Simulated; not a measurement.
A nudged elastic band was laid between two geometries of C₂H₅NOS (10 atoms, charge 0, multiplicity 1).

Computed with RKS B3LYP-D4/6-31G*.

```json
{
 "movable images": "5",
 "climbing image": "yes",
 "spring": "5.0 eV/Å²",
 "optimiser": "quadratic models (default)",
 "start path": "through a guess of the saddle point",
 "force threshold": "0.05 eV/Å",
 "iteration limit": "57",
 "end points": "relaxed"
}
```

Image 0:

```xyz
10
Properties=species:S:1:pos:R:3
N -1.280 0.007 0.351
C 0.068 -0.356 -0.012
S 1.167 -0.467 1.483
C 0.774 0.603 -0.971
O 0.251 1.613 -1.381
H -1.286 0.976 0.669
H -1.865 -0.018 -0.485
H 0.062 -1.347 -0.485
H 0.389 -1.372 2.111
H 1.802 0.311 -1.276
```

Image 6:

```xyz
10
Properties=species:S:1:pos:R:3
N -1.260 -0.103 0.250
C 0.157 -0.368 0.022
S 1.114 -0.289 1.589
C 0.768 0.629 -0.958
O 1.704 1.359 -0.731
H -1.395 0.852 0.578
H -1.800 -0.229 -0.606
H 0.239 -1.370 -0.417
H 0.334 -1.202 2.206
H 0.222 0.671 -1.929
```

What changes between the two ends?

No bond is made or broken. The dihedral S3–C2–C4–H10 goes from 58 to -178°.

What energy profile does the band end with?

The forces met the threshold. The highest image is number 4 of 0 to 6, 13.0 kJ/mol above the first end and 5.6 kJ/mol above the last; the last end lies 7.4 kJ/mol above the first. A vibrational analysis at the climbing image gives one clearly imaginary mode, 137i cm⁻¹: a first-order saddle point.

```json
{"image": "0", "path coordinate (Å)": "0.00", "energy (kJ/mol)": "0.0", "dihedral S3–C2–C4–H10 (°)": "58"}
{"image": "1", "path coordinate (Å)": "0.43", "energy (kJ/mol)": "1.3", "dihedral S3–C2–C4–H10 (°)": "75"}
{"image": "2", "path coordinate (Å)": "0.86", "energy (kJ/mol)": "5.6", "dihedral S3–C2–C4–H10 (°)": "94"}
{"image": "3", "path coordinate (Å)": "1.28", "energy (kJ/mol)": "10.8", "dihedral S3–C2–C4–H10 (°)": "114"}
{"image": "4", "path coordinate (Å)": "1.71", "energy (kJ/mol)": "13.0", "dihedral S3–C2–C4–H10 (°)": "134"}
{"image": "5", "path coordinate (Å)": "2.30", "energy (kJ/mol)": "9.7", "dihedral S3–C2–C4–H10 (°)": "160"}
{"image": "6", "path coordinate (Å)": "2.89", "energy (kJ/mol)": "7.4", "dihedral S3–C2–C4–H10 (°)": "-178"}
```

What is the geometry of the highest image?


```xyz
10
Properties=species:S:1:pos:R:3
N -1.284 -0.050 0.255
C 0.122 -0.365 0.028
S 1.077 -0.277 1.604
C 0.777 0.612 -0.954
O 1.029 1.763 -0.677
H -1.369 0.928 0.529
H -1.824 -0.185 -0.601
H 0.184 -1.379 -0.377
H 0.426 -1.313 2.175
H 0.947 0.214 -1.980
```

What are the harmonic wavenumbers there?

137i, 196, 258, 269, 305, 399, 598, 725, 851, 889, 973, 1023, 1097, 1187, 1308, 1402, 1427, 1679, 1828, 2689, 2908, 3096, 3451, 3553 cm⁻¹.

Run time: 3.8 min on 1 thread of Arm Neoverse V1 (shared host), peak memory 0.18 GiB.
